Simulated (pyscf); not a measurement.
Single points on ωB97X-D3(BJ)/def2-SVP structures (PySCF, gas phase).

### Question
:HSi–O–PH₂ (SMILES [SiH]OP) [singlet] + H₂ (SMILES [H][H]) -> HO–PH₂ (SMILES OP) + SiH₂ (SMILES [SiH2]) [singlet]
Surface: singlet. Broken: O–Si, H–H. Formed: H–O, H–Si. Give ΔE‡ and ΔE from ωB97M-D3(BJ)/def2-TZVP, relative to the separated reactants.

### Answer
ΔE‡ = 31.0 kcal/mol, ΔE = +29.6 kcal/mol. Zero-point energy shifts the barrier by +3.1 kcal/mol. It is a four-centre exchange, with an imaginary mode of 1439i cm⁻¹. On the product side the descent ends in an adduct with a O–Si contact, 19.9 kcal/mol under the separated species and 19.7 kcal/mol under the saddle at ωB97X-D3(BJ)/def2-TZVP. What is counted as broken (O–Si) persists as a longer contact in the product adduct; parting that adduct is a step of its own. At the saddle there is also a short H–Si contact that neither side keeps. :HSi–O–PH₂ [singlet] lies 16.3 kcal/mol over its isomer HO–SiH=PH (electronic energy, ωB97M-D3(BJ)/def2-TZVP). This is the saddle that the search found; another between the same sides may lie lower.
